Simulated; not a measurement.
Input:

Input:
```yaml
crystal:
  periodic: [false, false, false]
  atoms:
    - {symbol: F, position_ang: [-0.00000000, -0.00000000, -0.69824324]}
    - {symbol: F, position_ang: [0.00000000, 0.00000000, 0.69824324]}
basis:
  gaussian:
    orbitals: 6-31G
magnetization: {spin_polarized: false}
correlation: {method: ccsd_t, electrons: outside_noble_gas}
```

Question: Predict the final energy.

Answer: -198.91725 Eh (CCSD(T)/6-31G). The basis has 18 functions.
